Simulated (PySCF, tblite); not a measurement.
# C₃H₆S₂: protonation, part 2 of 4

tblite 0.8.0 and PySCF 2.14.0. Atoms count from 0.

## 11. Optimising the geometry at PBE0-D3(BJ)/def2-SVP

This step treats C₃H₇S₂+, `C1CS[SH+]C1`.

Job settings and geometry (Å):

```
{"job": {"xc": "PBE0", "basis": "def2-SVP", "d3": "d3bj", "grid": 1, "kind": "geom"}, "charge": 1, "multiplicity": 1}
C      0.003072    -0.345862     0.575829
C      1.244715     0.083979    -0.182103
S      0.947604     1.784198    -0.818899
S     -1.126704     1.608459    -0.964147
C     -1.198517    -0.111537    -0.318096
H     -0.095110     0.212543     1.509116
H      0.075588    -1.406339     0.825277
H      2.144870     0.104833     0.428877
H      1.420216    -0.535900    -1.062067
H     -2.140519    -0.189685     0.221211
H     -1.214642    -0.786982    -1.172951
H      1.034298     2.402785     0.397862
```

The program printed:

```text
step   0  E = -913.88776451  max force = 0.009106
step   1  E = -913.88895312  max force = 0.002911
step   2  E = -913.88902123  max force = 0.000498
step   3  E = -913.88904183  max force = 0.000276
step   4  E = -913.88904757  max force = 0.000334
optimisation converged
```

Wall time 36 s (1 thread of Arm Neoverse N1, shared host); peak memory 0.49 GiB.

Relaxation path:

| step | energy from step 0 (eV) | largest force component (eV/Å) |
| --- | --- | --- |
| 0 | 0.0000 | 0.4682 |
| 1 | -0.0323 | 0.1497 |
| 2 | -0.0342 | 0.0256 |
| 3 | -0.0348 | 0.0142 |
| 4 | -0.0349 | 0.0172 |

Close pairs (by a distance rule), those that changed most:

| bond | before (Å) | after (Å) | change (Å) |
| --- | --- | --- | --- |
| C1–H7 | 1.088 | 1.101 | +0.013 |
| C4–H9 | 1.088 | 1.100 | +0.012 |
| C1–H8 | 1.091 | 1.101 | +0.011 |
| C0–H6 | 1.092 | 1.102 | +0.011 |
| C4–H10 | 1.090 | 1.099 | +0.009 |
| C0–H5 | 1.092 | 1.101 | +0.009 |
| C1–S2 | 1.840 | 1.831 | -0.009 |
| S3–C4 | 1.839 | 1.846 | +0.007 |

The end geometry stands in the next job.

| at the end point | value |
| --- | --- |
| point group (found at 0.08 Å tolerance) | C1 |
| rotational constants (GHz, main isotopes) | 3.965, 3.838, 2.117 |

## 12. Harmonic vibrations (C3H7S2+): PBE0-D3(BJ)/def2-SVP

Job settings and geometry (Å):

```
{"job": {"xc": "PBE0", "basis": "def2-SVP", "d3": "d3bj", "grid": 2, "kind": "hessian"}, "charge": 1, "multiplicity": 1}
C      0.026119    -0.376781     0.538711
C      1.259786     0.117465    -0.190171
S      0.917577     1.835923    -0.720226
S     -1.133909     1.569298    -1.037507
C     -1.202499    -0.129704    -0.318415
H     -0.068408     0.123558     1.515433
H      0.132220    -1.455786     0.738003
H      2.180455     0.146292     0.412948
H      1.462555    -0.419824    -1.129724
H     -2.131053    -0.174480     0.269426
H     -1.272976    -0.830796    -1.161950
H      0.920282     2.410786     0.519620
```

The program printed:

```text
coarse grid: 10848 points
cycle   1  E = -913.7640791299  dE =  8.321e-01  |g| = 3.332e-01  |ddm| = 3.579e+00
cycle   2  E = -913.7517839158  dE =  1.230e-02  |g| = 3.962e-01  |ddm| = 1.168e+00
cycle   3  E = -913.7997238075  dE = -4.794e-02  |g| = 4.806e-02  |ddm| = 6.414e-01
cycle   4  E = -913.8003108380  dE = -5.870e-04  |g| = 1.992e-02  |ddm| = 8.158e-02
cycle   5  E = -913.8004159258  dE = -1.051e-04  |g| = 4.518e-03  |ddm| = 2.614e-02
cycle   6  E = -913.8004209514  dE = -5.026e-06  |g| = 1.157e-03  |ddm| = 5.401e-03
final grid: 94720 points
cycle   7  E = -913.8889891053  dE = -2.006e-05  |g| = 6.990e-03  |ddm| = 3.179e-02
cycle   8  E = -913.8889773696  dE =  1.174e-05  |g| = 9.445e-03  |ddm| = 1.770e-02
cycle   9  E = -913.8890021424  dE = -2.477e-05  |g| = 5.744e-04  |ddm| = 1.120e-02
cycle  10  E = -913.8890022407  dE = -9.830e-08  |g| = 1.308e-04  |ddm| = 9.408e-04
cycle  11  E = -913.8890022450  dE = -4.212e-09  |g| = 3.946e-05  |ddm| = 1.811e-04
cycle  12  E = -913.8890022454  dE = -4.040e-10  |g| = 9.356e-06  |ddm| = 4.957e-05
cycle  13  E = -913.8890022454  dE = -1.910e-11  |g| = 2.693e-06  |ddm| = 1.409e-05
converged SCF energy = -913.8890022454

mode    cm-1
  1      97.6
  2     292.2
  3     393.2
  4     453.6
  5     507.2
  6     630.8
  7     657.2
  8     783.8
  9     829.5
 10     875.4
 11     891.9
 12     918.6
 13    1036.4
 14    1051.3
 15    1118.5
 16    1193.1
 17    1227.6
 18    1275.9
 19    1289.4
 20    1366.5
 21    1425.8
 22    1443.1
 23    1462.0
 24    2581.9
 25    3087.8
 26    3103.2
 27    3107.5
 28    3149.2
 29    3182.1
 30    3185.8
ZPE 254.912  H(298)-E 271.988  G(298)-E 177.529 kJ/mol  S 316.82 J/(mol K)
```

Run time: 5.2 min. Hardware: 1 thread of Arm Neoverse N1, shared host; peak memory 1.6 GiB.

Zero-point energy 254.91 kJ/mol (xTB gave 244.10).

## 13. Single point (C₃H₇S₂+): PBE0-D3(BJ)/def2-TZVP

Geometry: PBE0-D3(BJ)/def2-SVP.

Settings changed since step 12:

```diff
@@ -1,2 +1,2 @@
-{"job": {"xc": "PBE0", "basis": "def2-SVP", "d3": "d3bj", "grid": 2, "kind": "hessian"}, "charge": 1, "multiplicity": 1}
+{"job": {"kind": "sp", "xc": "PBE0", "basis": "def2-TZVP", "d3": "d3bj", "grid": 2}, "charge": 1, "multiplicity": 1}
 C      0.026119    -0.376781     0.538711
```

The program printed:

```text
coarse grid: 10848 points
cycle   1  E = -914.2739981270  dE =  8.382e-01  |g| = 3.488e-01  |ddm| = 2.655e+00
cycle   2  E = -914.2542530581  dE =  1.975e-02  |g| = 4.387e-01  |ddm| = 8.241e-01
cycle   3  E = -914.3070961864  dE = -5.284e-02  |g| = 6.270e-02  |ddm| = 4.611e-01
cycle   4  E = -914.3079717044  dE = -8.755e-04  |g| = 2.402e-02  |ddm| = 6.969e-02
cycle   5  E = -914.3081114952  dE = -1.398e-04  |g| = 5.753e-03  |ddm| = 2.141e-02
cycle   6  E = -914.3081189363  dE = -7.441e-06  |g| = 1.514e-03  |ddm| = 4.497e-03
final grid: 94720 points
cycle   7  E = -914.3030097699  dE = -4.447e-05  |g| = 8.749e-03  |ddm| = 5.204e-02
cycle   8  E = -914.3029947335  dE =  1.504e-05  |g| = 1.100e-02  |ddm| = 1.436e-02
cycle   9  E = -914.3030246670  dE = -2.993e-05  |g| = 1.295e-03  |ddm| = 9.686e-03
cycle  10  E = -914.3030251158  dE = -4.488e-07  |g| = 2.477e-04  |ddm| = 1.283e-03
cycle  11  E = -914.3030251308  dE = -1.493e-08  |g| = 7.110e-05  |ddm| = 2.507e-04
cycle  12  E = -914.3030251320  dE = -1.227e-09  |g| = 2.008e-05  |ddm| = 7.457e-05
converged SCF energy = -914.3030251320
```

Wall time 16 s (1 thread of Arm Neoverse N1, shared host); peak memory 0.65 GiB.

## 14. Single point (C₃H₆S₂): PBE0-D3(BJ)/def2-TZVP in ethanol

Geometry: PBE0-D3(BJ)/def2-SVP.

Job settings and geometry (Å):

```
{"job": {"kind": "sp", "xc": "PBE0", "basis": "def2-TZVP", "d3": "d3bj", "grid": 2, "solvent": "ethanol"}, "charge": 0, "multiplicity": 1}
C     -0.033567    -0.527341     0.523374
C      1.278143     0.063272    -0.018091
S      0.936708     1.549411    -1.046480
S     -1.034353     1.783898    -0.381028
C     -1.231538    -0.016111    -0.267700
H     -0.157768    -0.225581     1.573748
H      0.006365    -1.628842     0.498645
H      1.961247     0.324221     0.802977
H      1.797120    -0.637481    -0.688753
H     -2.184275    -0.218848     0.245866
H     -1.272155    -0.444101    -1.281989
```

The program printed:

```text
final grid: 89352 points
cycle   1  E = -913.9820099785  dE = -9.962e-04  |g| = 2.611e-02  |ddm| = 2.522e-01
cycle   2  E = -913.9819520595  dE =  5.792e-05  |g| = 3.242e-02  |ddm| = 7.497e-02
cycle   3  E = -913.9822367821  dE = -2.847e-04  |g| = 3.424e-03  |ddm| = 3.017e-02
cycle   4  E = -913.9822394300  dE = -2.648e-06  |g| = 1.401e-03  |ddm| = 5.205e-03
cycle   5  E = -913.9822399244  dE = -4.944e-07  |g| = 4.026e-04  |ddm| = 2.280e-03
cycle   6  E = -913.9822399692  dE = -4.476e-08  |g| = 6.872e-05  |ddm| = 8.399e-04
cycle   7  E = -913.9822399703  dE = -1.160e-09  |g| = 1.025e-05  |ddm| = 9.808e-05
converged SCF energy = -913.9822399703
```

It took 14 s on 1 thread of Arm Neoverse N1, shared host; peak memory 0.68 GiB.

## 15. Single point (C₃H₇S₂+): PBE0-D3(BJ)/def2-TZVP in ethanol

Geometry: PBE0-D3(BJ)/def2-SVP.

Job settings and geometry (Å):

```
{"job": {"kind": "sp", "xc": "PBE0", "basis": "def2-TZVP", "d3": "d3bj", "grid": 2, "solvent": "ethanol"}, "charge": 1, "multiplicity": 1}
C      0.026119    -0.376781     0.538711
C      1.259786     0.117465    -0.190171
S      0.917577     1.835923    -0.720226
S     -1.133909     1.569298    -1.037507
C     -1.202499    -0.129704    -0.318415
H     -0.068408     0.123558     1.515433
H      0.132220    -1.455786     0.738003
H      2.180455     0.146292     0.412948
H      1.462555    -0.419824    -1.129724
H     -2.131053    -0.174480     0.269426
H     -1.272976    -0.830796    -1.161950
H      0.920282     2.410786     0.519620
```

The program printed:

```text
final grid: 94720 points
cycle   1  E = -914.3936146894  dE = -1.027e-03  |g| = 3.600e-02  |ddm| = 3.132e-01
cycle   2  E = -914.3934750412  dE =  1.396e-04  |g| = 4.442e-02  |ddm| = 7.697e-02
cycle   3  E = -914.3940080180  dE = -5.330e-04  |g| = 3.647e-03  |ddm| = 4.328e-02
cycle   4  E = -914.3940111207  dE = -3.103e-06  |g| = 9.633e-04  |ddm| = 4.007e-03
cycle   5  E = -914.3940113268  dE = -2.061e-07  |g| = 5.303e-04  |ddm| = 1.703e-03
cycle   6  E = -914.3940113960  dE = -6.924e-08  |g| = 9.661e-05  |ddm| = 5.647e-04
cycle   7  E = -914.3940113987  dE = -2.698e-09  |g| = 1.559e-05  |ddm| = 1.297e-04
converged SCF energy = -914.3940113987
```

Run time: 15 s. Hardware: 1 thread of Arm Neoverse N1, shared host; peak memory 0.73 GiB.

## 16. Protonation: PBE0-D3(BJ)/def2-TZVP

This step combines the energies above: geometries from PBE0-D3(BJ)/def2-SVP, zero-point and thermal terms from PBE0-D3(BJ)/def2-SVP.

Job settings and geometry (Å):

```
{"job": {"kind": "pa", "geom": {"xc": "PBE0", "basis": "def2-SVP", "d3": "d3bj", "grid": 1}, "hess": 1, "level": {"xc": "PBE0", "basis": "def2-TZVP", "d3": "d3bj", "solvents": ["ethanol"]}}, "charge": 0, "multiplicity": 1}
C     -0.033567    -0.527341     0.523374
C      1.278143     0.063272    -0.018091
S      0.936708     1.549411    -1.046480
S     -1.034353     1.783898    -0.381028
C     -1.231538    -0.016111    -0.267700
H     -0.157768    -0.225581     1.573748
H      0.006365    -1.628842     0.498645
H      1.961247     0.324221     0.802977
H      1.797120    -0.637481    -0.688753
H     -2.184275    -0.218848     0.245866
H     -1.272155    -0.444101    -1.281989
```

Output (the driver's rows laid out field by field):

```text
protonation site by site, PBE0-D3(BJ)/def2-TZVP // PBE0-D3(BJ)/def2-SVP

row 1
  formula                 C3H7S2
  charge                  1
  multiplicity            1
  smiles                  C1CS[SH+]C1
  kept                    yes
  pieces                  1
  point_group             C1
  atom                    2
  element                 S
  electronic              859.44
  enthalpy                839.09
  free_energy             806.85
  solution                ethanol 1028.52
  share_gas               1.0
  share_solution          ethanol 1.0
```

Run time: 18 min. Hardware: 1 thread of Arm Neoverse N1, shared host; peak memory 0.73 GiB.

Energy given off on adding a proton (kJ/mol, gas phase, 298 K for the thermal columns):

| site | product | electronic | enthalpy | free energy |
| --- | --- | --- | --- | --- |
| S2 | C1CS[SH+]C1 | 859.4 | 839.1 | 806.9 |

Free energies in a continuum (kJ/mol, same sign; the bare proton is left unsolvated, so these are no solution acidities or basicities): ethanol: S2 1028.5.

## 17. Single point (C₃H₆S₂): M06/def2-TZVP

Geometry: PBE0-D3(BJ)/def2-SVP.

Settings changed since step 16:

```diff
@@ -1,2 +1,2 @@
-{"job": {"kind": "pa", "geom": {"xc": "PBE0", "basis": "def2-SVP", "d3": "d3bj", "grid": 1}, "hess": 1, "level": {"xc": "PBE0", "basis": "def2-TZVP", "d3": "d3bj", "solvents": ["ethanol"]}}, "charge": 0, "multiplicity": 1}
+{"job": {"kind": "sp", "xc": "M06", "basis": "def2-TZVP", "grid": 3}, "charge": 0, "multiplicity": 1}
 C     -0.033567    -0.527341     0.523374
```

The program printed:

```text
coarse grid: 43008 points
cycle   1  E = -914.2312417784  dE =  5.249e-01  |g| = 2.785e-01  |ddm| = 2.734e+00
cycle   2  E = -914.2355375914  dE = -4.296e-03  |g| = 2.597e-01  |ddm| = 9.308e-01
cycle   3  E = -914.2514633972  dE = -1.593e-02  |g| = 7.038e-02  |ddm| = 3.424e-01
cycle   4  E = -914.2525452605  dE = -1.082e-03  |g| = 2.595e-02  |ddm| = 9.517e-02
cycle   5  E = -914.2527230894  dE = -1.778e-04  |g| = 7.503e-03  |ddm| = 3.996e-02
cycle   6  E = -914.2527356587  dE = -1.257e-05  |g| = 2.137e-03  |ddm| = 8.768e-03
cycle   7  E = -914.2527368095  dE = -1.151e-06  |g| = 2.217e-04  |ddm| = 2.253e-03
final grid: 138968 points
cycle   8  E = -914.2530127693  dE = -7.021e-06  |g| = 8.462e-04  |ddm| = 1.819e-02
cycle   9  E = -914.2530127662  dE =  3.068e-09  |g| = 8.025e-04  |ddm| = 2.069e-03
cycle  10  E = -914.2530129189  dE = -1.527e-07  |g| = 2.629e-04  |ddm| = 9.699e-04
cycle  11  E = -914.2530129353  dE = -1.642e-08  |g| = 5.896e-05  |ddm| = 2.861e-04
cycle  12  E = -914.2530129360  dE = -6.078e-10  |g| = 2.857e-05  |ddm| = 8.992e-05
converged SCF energy = -914.2530129360
```

Wall time 35 s (1 thread of Arm Neoverse N1, shared host); peak memory 0.73 GiB.

## 18. Single point (C₃H₇S₂+): M06/def2-TZVP

Geometry: PBE0-D3(BJ)/def2-SVP.

Job settings and geometry (Å):

```
{"job": {"kind": "sp", "xc": "M06", "basis": "def2-TZVP", "grid": 3}, "charge": 1, "multiplicity": 1}
C      0.026119    -0.376781     0.538711
C      1.259786     0.117465    -0.190171
S      0.917577     1.835923    -0.720226
S     -1.133909     1.569298    -1.037507
C     -1.202499    -0.129704    -0.318415
H     -0.068408     0.123558     1.515433
H      0.132220    -1.455786     0.738003
H      2.180455     0.146292     0.412948
H      1.462555    -0.419824    -1.129724
H     -2.131053    -0.174480     0.269426
H     -1.272976    -0.830796    -1.161950
H      0.920282     2.410786     0.519620
```

The program printed:

```text
coarse grid: 45480 points
cycle   1  E = -914.5397558697  dE =  8.765e-01  |g| = 3.671e-01  |ddm| = 2.748e+00
cycle   2  E = -914.5154291375  dE =  2.433e-02  |g| = 4.703e-01  |ddm| = 1.072e+00
cycle   3  E = -914.5755386004  dE = -6.011e-02  |g| = 7.275e-02  |ddm| = 5.276e-01
cycle   4  E = -914.5767306118  dE = -1.192e-03  |g| = 2.792e-02  |ddm| = 9.133e-02
cycle   5  E = -914.5769175773  dE = -1.870e-04  |g| = 7.130e-03  |ddm| = 2.619e-02
cycle   6  E = -914.5769286626  dE = -1.109e-05  |g| = 2.039e-03  |ddm| = 6.213e-03
cycle   7  E = -914.5769295609  dE = -8.983e-07  |g| = 6.581e-04  |ddm| = 2.105e-03
final grid: 148776 points
cycle   8  E = -914.5773790595  dE = -1.026e-05  |g| = 1.108e-03  |ddm| = 1.784e-02
cycle   9  E = -914.5773790723  dE = -1.282e-08  |g| = 1.092e-03  |ddm| = 2.196e-03
cycle  10  E = -914.5773793533  dE = -2.810e-07  |g| = 1.993e-04  |ddm| = 9.596e-04
cycle  11  E = -914.5773793621  dE = -8.783e-09  |g| = 5.551e-05  |ddm| = 1.809e-04
converged SCF energy = -914.5773793621
```

It took 35 s on 1 thread of Arm Neoverse N1, shared host; peak memory 0.73 GiB.

## 19. Protonation: M06/def2-TZVP

This step combines the energies above: geometries from PBE0-D3(BJ)/def2-SVP, zero-point and thermal terms from PBE0-D3(BJ)/def2-SVP.

Job settings and geometry (Å):

```
{"job": {"kind": "pa", "geom": {"xc": "PBE0", "basis": "def2-SVP", "d3": "d3bj", "grid": 1}, "hess": 1, "level": {"xc": "M06", "basis": "def2-TZVP", "grid": 3}}, "charge": 0, "multiplicity": 1}
C     -0.033567    -0.527341     0.523374
C      1.278143     0.063272    -0.018091
S      0.936708     1.549411    -1.046480
S     -1.034353     1.783898    -0.381028
C     -1.231538    -0.016111    -0.267700
H     -0.157768    -0.225581     1.573748
H      0.006365    -1.628842     0.498645
H      1.961247     0.324221     0.802977
H      1.797120    -0.637481    -0.688753
H     -2.184275    -0.218848     0.245866
H     -1.272155    -0.444101    -1.281989
```

Output (the driver's rows laid out field by field):

```text
protonation site by site, M06/def2-TZVP // PBE0-D3(BJ)/def2-SVP

row 1
  formula                 C3H7S2
  charge                  1
  multiplicity            1
  smiles                  C1CS[SH+]C1
  kept                    yes
  pieces                  1
  point_group             C1
  atom                    2
  element                 S
  electronic              851.62
  enthalpy                831.27
  free_energy             799.03
  share_gas               1.0
```

Run time: 70 s. Hardware: 1 thread of Arm Neoverse N1, shared host; peak memory 0.73 GiB.

Energy given off on adding a proton (kJ/mol, gas phase, 298 K for the thermal columns):

| site | product | electronic | enthalpy | free energy |
| --- | --- | --- | --- | --- |
| S2 | C1CS[SH+]C1 | 851.6 | 831.3 | 799.0 |

## 20. Single point (C3H6S2): B3LYP-D3(BJ)/def2-TZVP

Geometry: PBE0-D3(BJ)/def2-SVP.

Settings changed since step 19:

```diff
@@ -1,2 +1,2 @@
-{"job": {"kind": "pa", "geom": {"xc": "PBE0", "basis": "def2-SVP", "d3": "d3bj", "grid": 1}, "hess": 1, "level": {"xc": "M06", "basis": "def2-TZVP", "grid": 3}}, "charge": 0, "multiplicity": 1}
+{"job": {"kind": "sp", "xc": "B3LYP", "basis": "def2-TZVP", "d3": "d3bj", "grid": 2}, "charge": 0, "multiplicity": 1}
 C     -0.033567    -0.527341     0.523374
```

The program printed:

```text
coarse grid: 10232 points
cycle   1  E = -914.4260272698  dE =  4.562e-01  |g| = 2.785e-01  |ddm| = 2.647e+00
cycle   2  E = -914.4247272505  dE =  1.300e-03  |g| = 2.941e-01  |ddm| = 8.084e-01
cycle   3  E = -914.4458604474  dE = -2.113e-02  |g| = 7.092e-02  |ddm| = 3.375e-01
cycle   4  E = -914.4470439005  dE = -1.183e-03  |g| = 2.539e-02  |ddm| = 1.057e-01
cycle   5  E = -914.4472093255  dE = -1.654e-04  |g| = 7.084e-03  |ddm| = 3.797e-02
cycle   6  E = -914.4472209407  dE = -1.162e-05  |g| = 1.631e-03  |ddm| = 8.170e-03
cycle   7  E = -914.4472216115  dE = -6.709e-07  |g| = 1.485e-04  |ddm| = 1.601e-03
final grid: 89352 points
cycle   8  E = -914.4396565810  dE = -3.529e-05  |g| = 5.044e-03  |ddm| = 3.452e-02
cycle   9  E = -914.4396494069  dE =  7.174e-06  |g| = 7.178e-03  |ddm| = 8.668e-03
cycle  10  E = -914.4396621715  dE = -1.276e-05  |g| = 8.246e-04  |ddm| = 5.677e-03
cycle  11  E = -914.4396623705  dE = -1.989e-07  |g| = 1.815e-04  |ddm| = 1.366e-03
cycle  12  E = -914.4396623780  dE = -7.516e-09  |g| = 6.660e-05  |ddm| = 2.888e-04
converged SCF energy = -914.4396623780
```

It took 14 s on 1 thread of Arm Neoverse N1, shared host; peak memory 0.63 GiB.

## 21. Single point (C3H7S2+): B3LYP-D3(BJ)/def2-TZVP

Geometry: PBE0-D3(BJ)/def2-SVP.

Job settings and geometry (Å):

```
{"job": {"kind": "sp", "xc": "B3LYP", "basis": "def2-TZVP", "d3": "d3bj", "grid": 2}, "charge": 1, "multiplicity": 1}
C      0.026119    -0.376781     0.538711
C      1.259786     0.117465    -0.190171
S      0.917577     1.835923    -0.720226
S     -1.133909     1.569298    -1.037507
C     -1.202499    -0.129704    -0.318415
H     -0.068408     0.123558     1.515433
H      0.132220    -1.455786     0.738003
H      2.180455     0.146292     0.412948
H      1.462555    -0.419824    -1.129724
H     -2.131053    -0.174480     0.269426
H     -1.272976    -0.830796    -1.161950
H      0.920282     2.410786     0.519620
```

The program printed:

```text
coarse grid: 10848 points
cycle   1  E = -914.7400631649  dE =  8.015e-01  |g| = 3.669e-01  |ddm| = 2.645e+00
cycle   2  E = -914.7037747799  dE =  3.629e-02  |g| = 5.116e-01  |ddm| = 9.183e-01
cycle   3  E = -914.7755306458  dE = -7.176e-02  |g| = 6.897e-02  |ddm| = 5.180e-01
cycle   4  E = -914.7765976068  dE = -1.067e-03  |g| = 2.743e-02  |ddm| = 7.686e-02
cycle   5  E = -914.7767805074  dE = -1.829e-04  |g| = 6.604e-03  |ddm| = 2.424e-02
cycle   6  E = -914.7767906953  dE = -1.019e-05  |g| = 1.632e-03  |ddm| = 5.858e-03
cycle   7  E = -914.7767912920  dE = -5.967e-07  |g| = 4.515e-04  |ddm| = 1.468e-03
final grid: 94720 points
cycle   8  E = -914.7683046172  dE = -4.235e-05  |g| = 4.952e-03  |ddm| = 4.841e-02
cycle   9  E = -914.7682981726  dE =  6.445e-06  |g| = 6.858e-03  |ddm| = 7.900e-03
cycle  10  E = -914.7683099812  dE = -1.181e-05  |g| = 7.518e-04  |ddm| = 5.773e-03
cycle  11  E = -914.7683101416  dE = -1.604e-07  |g| = 1.893e-04  |ddm| = 1.017e-03
cycle  12  E = -914.7683101498  dE = -8.204e-09  |g| = 6.464e-05  |ddm| = 1.738e-04
converged SCF energy = -914.7683101498
```

It took 15 s on 1 thread of Arm Neoverse N1, shared host; peak memory 0.65 GiB.

## 22. Protonation: B3LYP-D3(BJ)/def2-TZVP

This step combines the energies above: geometries from PBE0-D3(BJ)/def2-SVP, zero-point and thermal terms from PBE0-D3(BJ)/def2-SVP.

Job settings and geometry (Å):

```
{"job": {"kind": "pa", "geom": {"xc": "PBE0", "basis": "def2-SVP", "d3": "d3bj", "grid": 1}, "hess": 1, "level": {"xc": "B3LYP", "basis": "def2-TZVP", "d3": "d3bj"}}, "charge": 0, "multiplicity": 1}
C     -0.033567    -0.527341     0.523374
C      1.278143     0.063272    -0.018091
S      0.936708     1.549411    -1.046480
S     -1.034353     1.783898    -0.381028
C     -1.231538    -0.016111    -0.267700
H     -0.157768    -0.225581     1.573748
H      0.006365    -1.628842     0.498645
H      1.961247     0.324221     0.802977
H      1.797120    -0.637481    -0.688753
H     -2.184275    -0.218848     0.245866
H     -1.272155    -0.444101    -1.281989
```

Output (the driver's rows laid out field by field):

```text
protonation site by site, B3LYP-D3(BJ)/def2-TZVP // PBE0-D3(BJ)/def2-SVP

row 1
  formula                 C3H7S2
  charge                  1
  multiplicity            1
  smiles                  C1CS[SH+]C1
  kept                    yes
  pieces                  1
  point_group             C1
  atom                    2
  element                 S
  electronic              862.86
  enthalpy                842.52
  free_energy             810.27
  share_gas               1.0
```

It took 30 s on 1 thread of Arm Neoverse N1, shared host; peak memory 0.65 GiB.

Energy given off on adding a proton (kJ/mol, gas phase, 298 K for the thermal columns):

| site | product | electronic | enthalpy | free energy |
| --- | --- | --- | --- | --- |
| S2 | C1CS[SH+]C1 | 862.9 | 842.5 | 810.3 |

[end of part 2 of 4]
